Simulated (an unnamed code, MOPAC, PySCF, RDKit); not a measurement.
Complex: NH3 (SMILES N) (first 4 atoms) with C2H4 (SMILES C=C); geometry from B3LYP-D3(BJ)/def2-TZVP, rigid monomers moved along the line of their centres of mass till N1···H10 is 2.26 Å.
(charge 0, multiplicity 1):
| atom | x (Å) | y (Å) | z (Å) |
|---|---|---|---|
| N | 0.1230 | -0.0871 | -0.1661 |
| H | 0.3289 | 0.7078 | -0.7604 |
| H | 0.7236 | -0.8490 | -0.4598 |
| H | -0.8335 | -0.3655 | -0.3544 |
| C | -0.4258 | -0.3196 | 3.8903 |
| C | 0.3684 | 0.4138 | 3.1228 |
| H | -1.1167 | -1.0389 | 3.4656 |
| H | -0.4215 | -0.2350 | 4.9708 |
| H | 1.0567 | 1.1309 | 3.5567 |
| H | 0.3615 | 0.3255 | 2.0416 |

Interaction energies are E(AB) − E(A) − E(B) at the monomers' geometry in the complex; basis-set methods are counterpoise corrected. RDKit's UFF carries no charges.

Frozen-core correlation. CBS: X⁻³ extrapolation of the correlation energy, Hartree–Fock from the larger set. Rows in 6-31G* carry no dispersion term and start afresh at each structure (6-31G* with six Cartesian d functions). The state that PM7 reach isn't checked; PM7 holds dispersion and hydrogen-bond terms.

Programs: the unnamed code with Gaussian orbitals; MOPAC for PM7 (differences of heats of formation); PySCF for 6-31G* rows, the dispersion terms; RDKit for the force fields. Each number belongs to the level named beside it.

```csv
level,interaction energy (meV)
UFF,124.2
PM7,-44.9
HF/6-31G*,18.7
r2SCAN/def2-TZVPPD,-10.7
r2SCAN-D4/def2-TZVPPD,-21.6
PBE0-D3(BJ)/def2-TZVPPD,…
wB97X-V/def2-TZVPPD,-25.2
wB97M-V/def2-TZVPPD,-25.0
"MP2/CBS(aug-cc-pVDZ, aug-cc-pVTZ) + ΔCCSD(T)/aug-cc-pVDZ",…
```

Q: What belongs in the gaps?

A: 
- PBE0-D3(BJ)/def2-TZVPPD, interaction energy (meV): -47.3
- MP2/CBS(aug-cc-pVDZ, aug-cc-pVTZ) + ΔCCSD(T)/aug-cc-pVDZ, interaction energy (meV): -26.8
